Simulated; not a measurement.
Cost and result up the ladder for the cluster C6H4 (10 atoms). Total charge 0; singlet. Geometry: B3LYP-D4/def2-SVP.

```csv
atom,x (Å),y (Å),z (Å)
C1,-0.7853,-0.8355,0.7327
C2,-0.6715,-1.0883,-0.5876
C3,0.7853,0.8355,-0.7327
C4,0.1816,-0.1803,-1.3838
C5,0.6716,1.0882,0.5877
C6,-0.1816,0.1803,1.3838
H7,0.2437,-0.4234,-2.4461
H8,1.1389,1.8943,1.1560
H9,-0.2438,0.4235,2.4461
H10,-1.1390,-1.8942,-1.1561
```

The program on 4 threads of Arm Neoverse N1 on a shared host. Times are rough, and most runs start from the orbitals of an earlier one. No level here is sound enough to serve as a yardstick. Binding counts from free atoms at the same level (C triplet, H doublet; other spins of the atoms weren't run), without zero-point energy or a counterpoise term.

Correlated methods freeze 6 core orbitals. Another isomer (singlet) lies 1.49 eV lower at PBE0-D4/def2-TZVP; other spin states weren't run for this one.

Correlated methods converge slowly with the basis.

| level | functions | binding energy per atom (eV) | remarks |
| --- | --- | --- | --- |
| r2SCAN0-D4/def2-TZVP | 210 | 4.77 | restricted SCF unstable in HF |
| ωB97M-V/def2-TZVP | 210 | 4.80 | restricted SCF unstable in HF |
| CCSD(T)/def2-TZVPP | 242 | 4.76 | flagged by the program, restricted SCF unstable |
| PBE-D4/def2-TZVP (with forces) | 210 | 5.13 | restricted SCF unstable in HF |
| r2SCAN-D4/def2-TZVP | 210 | 4.92 | restricted SCF unstable in HF |
| PBE0-D4/def2-TZVP | 210 | 4.94 | restricted SCF unstable in HF |

Estimate how long each takes.

PBE-D4/def2-TZVP (with forces) 3.3 s; PBE0-D4/def2-TZVP 4.4 s; r2SCAN-D4/def2-TZVP 5.5 s; r2SCAN0-D4/def2-TZVP 6.5 s; ωB97M-V/def2-TZVP 11 s; CCSD(T)/def2-TZVPP 9.6 min. On shared hardware such times vary by a factor of up to 3.
